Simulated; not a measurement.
The gradient vanishes at this geometry of OH2.

```xyz
3

O      0.0000     0.0000     0.0000
H      0.0000     0.0000     0.9416
H      0.0000     0.0000    -0.9416
```
Charge 0, spin multiplicity 1.

Task: Is this stationary point a minimum or a saddle point for PBE/def2-TZVP, restricted as run? Give the evidence from the Hessian.

Result: Saddle of order 2, 1573i, 1573i cm⁻¹. Vibrational wavenumbers (cm⁻¹): 1573i, 1573i, 3974, 4359. The lowest imaginary mode moves mainly H2, H3. Stepping along it and relaxing lowers the energy by 1.28 eV: the bonds are kept, in a shape that is bent, 104° (that point against this one: sorted bond angles differing by up to 76°), and the point group is then C2v (minimum).
